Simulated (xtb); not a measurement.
# doublet C4H6FN+ at 3 levels

Wanted: a comparison of 3 runs (GFN2-xTB, GFN0-xTB, GFN1-xTB) of doublet C4H6FN+. 

The calculation is run with xtb 6.7.1.

8 further runs of the same task are left out: 8 set aside as unsound or not needed.

### 1 The system as given

The species is C4H6FN+ (12 atoms), meant as a doublet with charge +1. SMILES of the parent species: `[H]/N=C(\C)C(=C)F`. The shape is that of a GFN2-xTB optimisation. This is one conformer, not always the lowest. That shape belongs to the parent species and isn't relaxed for this state.

Bond lengths: C1–C2 1.328 Å, C2–F3 1.345 Å, C2–C4 1.473 Å, C4–C5 1.505 Å, C4–N6 1.261 Å, C1–H7 1.076 Å, C1–H8 1.072 Å, C5–H9 1.088 Å, C5–H10 1.088 Å, C5–H11 1.088 Å, N6–H12 1.017 Å. Some angles: C1–C2–F3 118.5°, C1–C2–C4 127.4°, F3–C2–C4 114.1°, C2–C4–C5 116.7°, C2–C4–N6 117.1°, C5–C4–N6 126.3°, C2–C1–H7 120.3°, C2–C1–H8 122.0°, C4–C5–H9 110.1°, C4–C5–H10 110.2°.

### 2 Energy and gradient at GFN2-xTB (run 1)

Input file .CHRG:

```
1
```

Input file .UHF:

```
1
```

Input file start.xyz:

```xyz
12
C4H6FN
C      0.64430    -1.75151    -0.10029
C      0.55253    -0.71529     0.72453
F      1.06851    -0.83113     1.96074
C     -0.06261     0.59414     0.45009
C     -0.65230     0.79018    -0.92107
N     -0.04669     1.44250     1.38351
H      1.12287    -2.65954     0.22092
H      0.25355    -1.72064    -1.09826
H     -1.07342     1.78998    -1.00858
H      0.11508     0.66389    -1.68201
H     -1.44000     0.06084    -1.09898
H     -0.48183     2.33660     1.16940
```

On the command line:

```console
$ xtb start.xyz --grad > out.txt
```

Standard output:

```text
* xtb version 6.7.1
[...]
          :  # basis functions                  30          :
[...]
          :  # electrons                        33          :
[...]
          :  Hamiltonian                  GFN2-xTB          :
[...]
          :  net charge                          1          :
          :  unpaired electrons                  1          :
[...]
   *** convergence criteria satisfied after 17 iterations ***
[...]
         ::                     SUMMARY                     ::
         :::::::::::::::::::::::::::::::::::::::::::::::::::::
         :: total energy             -18.695888597937 Eh    ::
         :: gradient norm              0.059097630876 Eh/a0 ::
         :: HOMO-LUMO gap              3.455873554303 eV    ::
         ::.................................................::
         :: SCC energy               -18.943761546589 Eh    ::
         :: -> isotropic ES            0.115130611262 Eh    ::
         :: -> anisotropic ES         -0.013393403543 Eh    ::
         :: -> anisotropic XC          0.011211611473 Eh    ::
         :: -> dispersion             -0.005596237191 Eh    ::
         :: repulsion energy           0.247872948652 Eh    ::
         :: add. restraining           0.000000000000 Eh    ::
         :: total charge               1.000000000000 e     ::
         :::::::::::::::::::::::::::::::::::::::::::::::::::::
[...]
        17        1.2708           -0.6459339             -17.5768 (HOMO)
        18                         -0.5189329             -14.1209 (LUMO)
[...]
     #   Z          covCN         q      C6AA      α(0)
     1   6 C        2.841    -0.054    29.342     8.877
     2   6 C        2.761     0.208    23.594     7.954
     3   9 F        0.790    -0.094    10.197     3.772
     4   6 C        2.870     0.150    24.744     8.154
     5   6 C        3.755    -0.135    23.163     6.862
     6   7 N        1.788    -0.066    23.240     7.140
     7   1 H        0.926     0.173     1.247     1.746
     8   1 H        0.926     0.147     1.415     1.860
     9   1 H        0.925     0.122     1.596     1.976
    10   1 H        0.925     0.145     1.423     1.865
    11   1 H        0.925     0.146     1.422     1.865
    12   1 H        0.860     0.260     0.846     1.441
[...]
          | TOTAL ENERGY              -18.695888597937 Eh   |
          | GRADIENT NORM               0.059097630876 Eh/α |
          | HOMO-LUMO GAP               3.455873554303 eV   |
           -------------------------------------------------
[...]
```

Standard error:

```text
normal termination of xtb
```

It took 0.044 s on 1 thread of Intel Xeon Platinum 8488C (Sapphire Rapids), shared host.

### 3 Energy and gradient at GFN0-xTB (run 2)

.CHRG is that of step 2.

.UHF is that of step 2.

Input file coord:

```
$coord angs
     0.6443000    -1.7515100    -0.1002900  C
     0.5525300    -0.7152900     0.7245300  C
     1.0685100    -0.8311300     1.9607400  F
    -0.0626100     0.5941400     0.4500900  C
    -0.6523000     0.7901800    -0.9210700  C
    -0.0466900     1.4425000     1.3835100  N
     1.1228700    -2.6595400     0.2209200  H
     0.2535500    -1.7206400    -1.0982600  H
    -1.0734200     1.7899800    -1.0085800  H
     0.1150800     0.6638900    -1.6820100  H
    -1.4400000     0.0608400    -1.0989800  H
    -0.4818300     2.3366000     1.1694000  H
$end
```

On the command line:

```console
$ xtb --grad --json --gfn 0 --parallel 1 -- coord | tee run.log
```

Standard output:

```text
* xtb version 6.7.1
[...]
          :  # basis functions                  36          :
[...]
          :  # electrons                        33          :
[...]
 Zeroth order Hamiltonian       ...        0 min,  0.000 sec ( 11.867%)
[...]
         ::                     SUMMARY                     ::
         :::::::::::::::::::::::::::::::::::::::::::::::::::::
         :: total energy             -16.762482643163 Eh    ::
         :: gradient norm              0.091860086902 Eh/a0 ::
         :: HOMO-LUMO gap              3.062238659821 eV    ::
         ::.................................................::
         :: H0 energy                -18.304608138213 Eh    ::
         :: repulsion energy           0.258225287860 Eh    ::
         :: electrostat energy         1.310424413318 Eh    ::
         :: -> Gsolv                   0.000000000000 Eh    ::
         ::    -> Gsasa                0.000000000000 Eh    ::
         ::    -> Gshift               0.000000000000 Eh    ::
         :: dispersion energy         -0.002782942530 Eh    ::
         :: short-range corr.         -0.023741263598 Eh    ::
         :: add. restraining           0.000000000000 Eh    ::
         :: total charge               1.000000000000 e     ::
         :::::::::::::::::::::::::::::::::::::::::::::::::::::
[...]
        17        1.0017           -0.4185122             -11.3883 (HOMO)
        18                         -0.3059770              -8.3261 (LUMO)
[...]
     #   Z          covCN         q      C6AA      α(0)
     1   6 C        2.841    -0.407    42.216    10.614
     2   6 C        2.761     0.420    21.078     7.494
     3   9 F        0.790    -0.141    10.694     3.767
     4   6 C        2.870     0.398    21.431     7.564
     5   6 C        3.755    -0.528    36.804     8.754
     6   7 N        1.788    -0.653    39.412     9.332
     7   1 H        0.926     0.343     0.594     1.205
     8   1 H        0.926     0.262     0.832     1.426
     9   1 H        0.925     0.292     0.733     1.339
    10   1 H        0.925     0.268     0.813     1.410
    11   1 H        0.925     0.267     0.814     1.410
    12   1 H        0.860     0.480     0.358     0.937
[...]
          | TOTAL ENERGY              -16.762482643163 Eh   |
          | GRADIENT NORM               0.091860086902 Eh/α |
          | HOMO-LUMO GAP               3.062238659821 eV   |
           -------------------------------------------------
[...]
```

Standard error:

```text
normal termination of xtb
```

Wall time 0.044 s (1 thread of Intel Xeon Platinum 8488C (Sapphire Rapids), shared host).

### 4 Energy and forces at GFN1-xTB (run 3)

Input file in.coord:

```
$coord angs
     0.6443000    -1.7515100    -0.1002900  C
     0.5525300    -0.7152900     0.7245300  C
     1.0685100    -0.8311300     1.9607400  F
    -0.0626100     0.5941400     0.4500900  C
    -0.6523000     0.7901800    -0.9210700  C
    -0.0466900     1.4425000     1.3835100  N
     1.1228700    -2.6595400     0.2209200  H
     0.2535500    -1.7206400    -1.0982600  H
    -1.0734200     1.7899800    -1.0085800  H
     0.1150800     0.6638900    -1.6820100  H
    -1.4400000     0.0608400    -1.0989800  H
    -0.4818300     2.3366000     1.1694000  H
$end
```

On the command line:

```console
$ xtb in.coord --grad -c 1 --uhf 1 --gfn 1 > out.txt 2> xtb.err
```

Standard output:

```text
* xtb version 6.7.1
[...]
          :  # basis functions                  36          :
[...]
          :  # electrons                        33          :
[...]
          :  Hamiltonian                  GFN1-xTB          :
[...]
          :  net charge                          1          :
          :  unpaired electrons                  1          :
[...]
   *** convergence criteria satisfied after 16 iterations ***
[...]
         ::                     SUMMARY                     ::
         :::::::::::::::::::::::::::::::::::::::::::::::::::::
         :: total energy             -19.425599123210 Eh    ::
         :: gradient norm              0.065898323755 Eh/a0 ::
         :: HOMO-LUMO gap              3.610090144276 eV    ::
         ::.................................................::
         :: SCC energy               -19.659292305469 Eh    ::
         :: -> electrostatic           0.139692384588 Eh    ::
         :: repulsion energy           0.237700142944 Eh    ::
         :: dispersion energy         -0.004006960685 Eh    ::
         :: halogen bond corr.         0.000000000000 Eh    ::
         :: add. restraining           0.000000000000 Eh    ::
         :: total charge               1.000000000000 e     ::
         :::::::::::::::::::::::::::::::::::::::::::::::::::::
[...]
        17        1.4038           -0.6797190             -18.4961 (HOMO)
        18                         -0.5470506             -14.8860 (LUMO)
[...]
     #   Z sym  total        # sym  WBO       # sym  WBO       # sym  WBO
 ---------------------------------------------------------------------------
     1   6 C    3.690 --     2 C    1.626     8 H    0.967     7 H    0.951
     2   6 C    3.727 --     1 C    1.626     4 C    1.029     3 F    1.021
     3   9 F    1.144 --     2 C    1.021
     4   6 C    3.894 --     6 N    1.849     2 C    1.029     5 C    0.938
     5   6 C    3.888 --     9 H    0.975    10 H    0.948    11 H    0.948
                             4 C    0.938
     6   7 N    2.924 --     4 C    1.849    12 H    0.865
     7   1 H    0.977 --     1 C    0.951
     8   1 H    0.991 --     1 C    0.967
     9   1 H    0.987 --     5 C    0.975
    10   1 H    0.986 --     5 C    0.948
    11   1 H    0.986 --     5 C    0.948
    12   1 H    0.892 --     6 N    0.865
[...]
          | TOTAL ENERGY              -19.425599123210 Eh   |
          | GRADIENT NORM               0.065898323755 Eh/α |
          | HOMO-LUMO GAP               3.610090144276 eV   |
           -------------------------------------------------
[...]
```

Standard error:

```text
normal termination of xtb
```

Wall time 0.049 s (1 thread of Intel Xeon Platinum 8488C (Sapphire Rapids), shared host).

### 5 The series

```tsv
run	level	energy (Eh)	HOMO energy (eV)	LUMO energy (eV)	dispersion energy (kJ/mol)	wall time
1	GFN2-xTB	-18.695889	-17.58	-14.12	-14.69	0.044 s
2	GFN0-xTB	-16.762483	-11.39	-8.33	-7.31	0.044 s
3	GFN1-xTB	-19.425599	-18.50	-14.89	-10.52	0.049 s
```

### 6 Summary of results

| quantity | value |
| --- | --- |
| run 3: total energy | -19.42560 Eh |
| run 3: HOMO energy (partly filled) | -18.50 eV |
| run 3: LUMO energy | -14.89 eV |
| run 3: dispersion energy | -10.52 kJ/mol |
| run 3: largest force on an atom | 1.873 eV/Å |

Force-field and semi-empirical energies have zeros of their own, so their totals don't compare. All runs together took 0.14 s, the longest 0.049 s.
